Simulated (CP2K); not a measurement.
# Si2H5O (SMILES O[SiH][SiH3]): URI-MP2/ccGRB-D (density fitting, core potential, ngrids 4, ri svd yes, wfc cutoff 200 Ry)

Aim: the vertical doublet–quartet gap of Si2H5O at URI-MP2/ccGRB-D (density fitting, core potential, ngrids 4, ri svd yes, wfc cutoff 200 Ry), from 2 runs. 

Program for the calculation: CP2K 2026.2.

1 further run of the same task is left out (set aside as unsound or not needed).

### Step 1. The structure to begin with

The species is Si2H5O (8 atoms), meant as a doublet with charge 0. As SMILES, `O[SiH][SiH3]`. The coordinates come from a PBE0-D4/def2-TZVP relaxation. This is one conformer, not always the lowest.

Bond lengths: O1–Si2 1.657 Å, Si2–Si3 2.344 Å, O1–H4 0.959 Å, Si2–H5 1.490 Å, Si3–H6 1.488 Å, Si3–H7 1.491 Å, Si3–H8 1.489 Å. Angles: O1–Si2–Si3 114.2°, O1–Si2–H5 104.7°, Si3–Si2–H5 113.1°, Si2–O1–H4 116.9°, Si2–Si3–H6 108.0°, Si2–Si3–H7 114.5°, Si2–Si3–H8 108.6°, H6–Si3–H7 108.9°, H6–Si3–H8 108.7°, H7–Si3–H8 108.0°.

### Step 2. The energy at URI-MP2/ccGRB-D (density fitting, core potential, ngrids 4, ri svd yes, wfc cutoff 200 Ry)

run.inp reads:

```
&GLOBAL
 PROJECT run
 RUN_TYPE ENERGY
 PRINT_LEVEL MEDIUM
&END GLOBAL
&FORCE_EVAL
 METHOD Quickstep
 &DFT
  BASIS_SET_FILE_NAME BASIS_ccGRB_UZH
  POTENTIAL_FILE_NAME POTENTIAL_UZH
  AUTO_BASIS RI_AUX LARGE
  CHARGE 0
  MULTIPLICITY 2
  LSD T
  &QS
   METHOD GPW
   EPS_DEFAULT 1.0E-10
  &END QS
  &MGRID
   CUTOFF 350
   REL_CUTOFF 60
   NGRIDS 4
  &END MGRID
  # no periodic images
  &POISSON
   PERIODIC NONE
   POISSON_SOLVER MULTIPOLE
  &END POISSON
  &SCF
   SCF_GUESS ATOMIC
   EPS_SCF 1.0E-07
   MAX_SCF 60
   ADDED_MOS 3
   &DIAGONALIZATION
    ALGORITHM STANDARD
   &END DIAGONALIZATION
   &MIXING
    METHOD DIRECT_P_MIXING
    ALPHA 0.4
   &END MIXING
  &END SCF
  # exchange and correlation
  &XC
   &XC_FUNCTIONAL NONE
   &END XC_FUNCTIONAL
   &HF
    FRACTION 1
    &SCREENING
     EPS_SCHWARZ 1.0E-09
     SCREEN_ON_INITIAL_P F
    &END SCREENING
    &INTERACTION_POTENTIAL
     POTENTIAL_TYPE COULOMB
    &END INTERACTION_POTENTIAL
    &MEMORY
     MAX_MEMORY 1050
    &END MEMORY
   &END HF
   # correlation from orbitals
   &WF_CORRELATION
    &RI_MP2
    &END RI_MP2
    MEMORY 900
    &INTEGRALS
     ERI_METHOD GPW
     &WFC_GPW
      CUTOFF 200
      REL_CUTOFF 35
     &END WFC_GPW
    &END INTEGRALS
    &RI
     DO_SVD T
     EPS_SVD 1.0E-8
    &END RI
   &END WF_CORRELATION
  &END XC
  &PRINT
   &MOMENTS
    PERIODIC F
    REFERENCE COM
    MAX_MOMENT 1
   &END MOMENTS
   &MO ON
    ENERGIES T
    OCCUPATION_NUMBERS T
    NDIGITS 6
    &EACH
     QS_SCF 0
    &END EACH
    ADD_LAST NUMERIC
   &END MO
   &HIRSHFELD OFF
   &END HIRSHFELD
  &END PRINT
 &END DFT
 # atoms, cell and kinds
 &SUBSYS
  &CELL
   ABC [angstrom] 10.2 10.5 10.8
   PERIODIC NONE
  &END CELL
  &COORD
   O     -0.929000     0.938400    -1.717100
   Si     0.090400     1.134000    -0.425000
   Si     0.314200    -0.774200     0.917600
   H     -1.805900     0.598400    -1.530300
   H      1.378700     1.582300    -1.024400
   H      1.190000    -0.426800     2.069000
   H      0.883900    -1.960400     0.216700
   H     -1.030200    -1.148700     1.437600
  &END COORD
  &TOPOLOGY
   &CENTER_COORDINATES
   &END CENTER_COORDINATES
  &END TOPOLOGY
  &KIND O
   BASIS_SET ccGRB-D-q6
   POTENTIAL GTH-PBE0-q6
  &END KIND
  &KIND Si
   BASIS_SET ccGRB-D-q4
   POTENTIAL GTH-PBE0-q4
  &END KIND
  &KIND H
   BASIS_SET ccGRB-D-q1
   POTENTIAL GTH-PBE0-q1
  &END KIND
 &END SUBSYS
&END FORCE_EVAL
```

The run is started by

```sh
OMP_NUM_THREADS=1 cp2k.psmp -i run.inp > run.out 2>&1
```

Log:

```text
CP2K| version string:                                       CP2K version 2026.2
[...]
 GLOBAL| Method name                                                        CP2K
[...]
 GLOBAL| Run type                                                         ENERGY
[...]
 DFT| Spin unrestricted (spin-polarized) Kohn-Sham calculation               UKS
 DFT| Multiplicity                                                             2
[...]
 DFT| Charge                                                                   0
[...]
 QS| Method:                                                                 GPW
[...]
 QS| Density cutoff [a.u.]:                                                175.0
[...]
 QS| Relative density cutoff [a.u.]:                                        30.0
[...]
                             - Atoms:                                          8
[...]
                             - Spherical basis functions:                     64
[...]
 Number of electrons:                                                         10
[...]
     1 P_Mix/Diag. 0.40E+00    1.2     0.52999670       -25.7795079558 -2.58E+01
[...]
    22 DIIS/Diag.  0.13E-06    0.6     0.00000006       -26.1775775686 -1.10E-13
  *** SCF run converged in    22 steps ***
[...]
  Overlap energy of the core charge distribution:               0.00000009474303
  Self energy of the core charge distribution:                -68.43858012789539
  Core Hamiltonian energy:                                     18.60385984817922
  Hartree energy:                                              30.77170268710461
  Exchange-correlation energy:                                  0.00000000000000
  Hartree-Fock Exchange energy:                                -7.11456007075172
  Total energy:                                               -26.17757756862024
[...]
  Ideal and single determinant S**2 :                    0.750000       0.758009
[...]
                     Mulliken Population Analysis
 #  Atom  Element  Kind  Atomic population (alpha,beta) Net charge  Spin moment
       1     O        1         3.206923     3.160267    -0.367190     0.046655
       2     Si       2         2.303923     1.419125     0.276952     0.884798
       3     Si       2         1.910442     1.852768     0.236791     0.057674
       4     H        3         0.403260     0.408622     0.188118    -0.005361
       5     H        3         0.544265     0.542688    -0.086954     0.001577
       6     H        3         0.538847     0.544044    -0.082891    -0.005196
       7     H        3         0.553464     0.525983    -0.079447     0.027482
       8     H        3         0.538875     0.546504    -0.085379    -0.007628
 # Total charge and spin       10.000000     9.000000    -0.000000     1.000000
[...]
  Dipole moment [Debye]
    X= -0.8487826E+00 Y= -0.3849843E+00 Z=  0.9797498E+00  Total=      1.3522406
[...]
 ENERGY| Total FORCE_EVAL ( QS ) energy [hartree]            -26.534828334174321
[...]
```

It took 91 s on 1 thread of Arm Neoverse V1, shared host; peak memory 0.84 GiB.

### Step 3. The quartet, same level

qs.inp reads:

```
&GLOBAL
 PROJECT qs
 RUN_TYPE ENERGY
 PRINT_LEVEL MEDIUM
&END GLOBAL
&FORCE_EVAL
 METHOD Quickstep
 &DFT
  BASIS_SET_FILE_NAME BASIS_ccGRB_UZH
  POTENTIAL_FILE_NAME POTENTIAL_UZH
  AUTO_BASIS RI_AUX LARGE
  CHARGE 0
  MULTIPLICITY 4
  LSD T
  &QS
   METHOD GPW
   EPS_DEFAULT 1.0E-10
  &END QS
  &MGRID
   CUTOFF 350
   REL_CUTOFF 60
   NGRIDS 4
  &END MGRID
  &POISSON
   PERIODIC NONE
   POISSON_SOLVER MULTIPOLE
  &END POISSON
  &SCF
   SCF_GUESS ATOMIC
   EPS_SCF 1.0E-07
   MAX_SCF 60
   ADDED_MOS 3
   &DIAGONALIZATION
    ALGORITHM STANDARD
   &END DIAGONALIZATION
   &MIXING
    METHOD DIRECT_P_MIXING
    ALPHA 0.4
   &END MIXING
  &END SCF
  &XC
   &XC_FUNCTIONAL NONE
   &END XC_FUNCTIONAL
   &HF
    FRACTION 1
    &SCREENING
     EPS_SCHWARZ 1.0E-09
     SCREEN_ON_INITIAL_P F
    &END SCREENING
    &INTERACTION_POTENTIAL
     POTENTIAL_TYPE COULOMB
    &END INTERACTION_POTENTIAL
    &MEMORY
     MAX_MEMORY 1050
    &END MEMORY
   &END HF
   &WF_CORRELATION
    &RI_MP2
    &END RI_MP2
    MEMORY 900
    &INTEGRALS
     ERI_METHOD GPW
     &WFC_GPW
      CUTOFF 200
      REL_CUTOFF 35
     &END WFC_GPW
    &END INTEGRALS
    &RI
     DO_SVD T
     EPS_SVD 1.0E-8
    &END RI
   &END WF_CORRELATION
  &END XC
  &PRINT
   &MOMENTS
    PERIODIC F
    REFERENCE COM
    MAX_MOMENT 1
   &END MOMENTS
   &MO ON
    ENERGIES T
    OCCUPATION_NUMBERS T
    NDIGITS 6
    &EACH
     QS_SCF 0
    &END EACH
    ADD_LAST NUMERIC
   &END MO
   &HIRSHFELD OFF
   &END HIRSHFELD
  &END PRINT
 &END DFT
 &SUBSYS
  &CELL
   ABC [angstrom] 10.2 10.5 10.8
   PERIODIC NONE
  &END CELL
  &COORD
   O     -0.929000     0.938400    -1.717100
   Si     0.090400     1.134000    -0.425000
   Si     0.314200    -0.774200     0.917600
   H     -1.805900     0.598400    -1.530300
   H      1.378700     1.582300    -1.024400
   H      1.190000    -0.426800     2.069000
   H      0.883900    -1.960400     0.216700
   H     -1.030200    -1.148700     1.437600
  &END COORD
  &TOPOLOGY
   &CENTER_COORDINATES
   &END CENTER_COORDINATES
  &END TOPOLOGY
  &KIND O
   BASIS_SET ccGRB-D-q6
   POTENTIAL GTH-PBE0-q6
  &END KIND
  &KIND Si
   BASIS_SET ccGRB-D-q4
   POTENTIAL GTH-PBE0-q4
  &END KIND
  &KIND H
   BASIS_SET ccGRB-D-q1
   POTENTIAL GTH-PBE0-q1
  &END KIND
 &END SUBSYS
&END FORCE_EVAL
```

The run is started by

```sh
OMP_NUM_THREADS=1 cp2k.psmp qs.inp > qs.out
```

Log, shortened:

```text
CP2K| version string:                                       CP2K version 2026.2
[...]
 GLOBAL| Method name                                                        CP2K
[...]
 GLOBAL| Run type                                                         ENERGY
[...]
 DFT| Spin unrestricted (spin-polarized) Kohn-Sham calculation               UKS
 DFT| Multiplicity                                                             4
[...]
 DFT| Charge                                                                   0
[...]
 QS| Method:                                                                 GPW
[...]
 QS| Density cutoff [a.u.]:                                                175.0
[...]
 QS| Relative density cutoff [a.u.]:                                        30.0
[...]
                             - Atoms:                                          8
[...]
                             - Spherical basis functions:                     64
[...]
 Number of electrons:                                                         11
[...]
     1 P_Mix/Diag. 0.40E+00    1.2     0.63694632       -25.9232890462 -2.59E+01
[...]
    35 DIIS/Diag.  0.71E-07    0.6     0.00000003       -25.9502103564  6.39E-14
  *** SCF run converged in    35 steps ***
[...]
  Overlap energy of the core charge distribution:               0.00000009474303
  Self energy of the core charge distribution:                -68.43858012789539
  Core Hamiltonian energy:                                     18.64924905158039
  Hartree energy:                                              30.91672401824778
  Exchange-correlation energy:                                  0.00000000000000
  Hartree-Fock Exchange energy:                                -7.07760339302690
  Total energy:                                               -25.95021035635110
[...]
  Ideal and single determinant S**2 :                    3.750000       3.762509
[...]
                     Mulliken Population Analysis
 #  Atom  Element  Kind  Atomic population (alpha,beta) Net charge  Spin moment
       1     O        1         3.222780     3.078039    -0.300819     0.144741
[...]
  Dipole moment [Debye]
    X= -0.3839560E+00 Y= -0.1240920E+01 Z=  0.1337530E+01  Total=      1.8644819
[...]
 ENERGY| Total FORCE_EVAL ( QS ) energy [hartree]            -26.303794592692419
[...]
```

Run time: 99 s. Hardware: 1 thread of Arm Neoverse V1, shared host; peak memory 0.84 GiB.

### Step 4. What came out

At URI-MP2/ccGRB-D (density fitting, core potential, ngrids 4, ri svd yes, wfc cutoff 200 Ry):

| quantity | value |
| --- | --- |
| doublet: total energy | -26.53483 Eh |
| doublet: dipole moment (of the density that the program reports) | 1.35 D |
| doublet: HOMO energy (Hartree–Fock orbitals) (highest over α and β) | -8.51 eV |
| doublet: LUMO energy (Hartree–Fock orbitals) (lowest over α and β) | 1.35 eV |
| doublet: correlation energy | -357.3 mEh |
| doublet: ⟨S²⟩ of the reference determinant | 0.758 |
| quartet: total energy | -26.30379 Eh |
| quartet: dipole moment (of the density that the program reports) | 1.86 D |
| quartet: HOMO energy (Hartree–Fock orbitals) (highest over α and β) | -4.35 eV |
| quartet: LUMO energy (Hartree–Fock orbitals) (lowest over α and β) | -2.22 eV |
| quartet: correlation energy | -353.6 mEh |
| quartet: ⟨S²⟩ of the reference determinant | 3.763 |
| vertical energy of the quartet above the doublet | 6.287 eV |

At this shape the quartet lies 6.29 eV (145 kcal/mol) above the doublet.
